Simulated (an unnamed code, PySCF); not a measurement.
This PySCF input computes the PBE/def2-TZVPD energy of triplet NH₃ at a planar (D3h) geometry, an excited state of ammonia, whose ground state is a pyramidal singlet:

```python
from pyscf import gto, scf, dft

mol = gto.M(
    atom='''
    N     0.00000000    0.00000000   -0.00000000
    H    -0.66921757   -0.87421575    0.00485129
    H    -0.42113606    1.01593440    0.05148382
    H     1.09035363   -0.14171865   -0.05633511
    ''',
    basis='def2-tzvpd',
    charge=0,
    spin=2,
    verbose=4,
)

mf = dft.UKS(mol, xc='pbe').density_fit(auxbasis='def2-universal-jkfit')
mf.grids.level = 3
mf.conv_tol = 1e-9
mf.max_cycle = 100
mf.max_memory = 1500
mf.kernel()
if not mf.converged:
    mf = mf.newton()
    mf.kernel(mf.make_rdm1())
for _ in range(2):
    mo, _, stable, _ = mf.stability(return_status=True)
    if stable:
        break
    mf.kernel(mf.make_rdm1(mo, mf.mo_occ))
mf.analyze()
```

### Question
Write the same calculation for the unnamed code and say what it gives.

### Answer

Unnamed-code input:
```yaml
crystal:
  periodic: [false, false, false]
  atoms:
    - {symbol: N, position_ang: [0.00000000, 0.00000000, -0.00000000]}
    - {symbol: H, position_ang: [-0.66921757, -0.87421575, 0.00485129]}
    - {symbol: H, position_ang: [-0.42113606, 1.01593440, 0.05148382]}
    - {symbol: H, position_ang: [1.09035363, -0.14171865, -0.05633511]}
basis:
  gaussian:
    orbitals: def2-TZVPD
hamiltonian:
  xc: {name: PBE}
magnetization: {spin_polarized: true, initial_magnetization: 2}
output: {forces: true}
```
It gives -56.31853 Eh, and PySCF -56.31861 Eh, a difference of 0.07 mEh, from the treatment of integrals and grids.
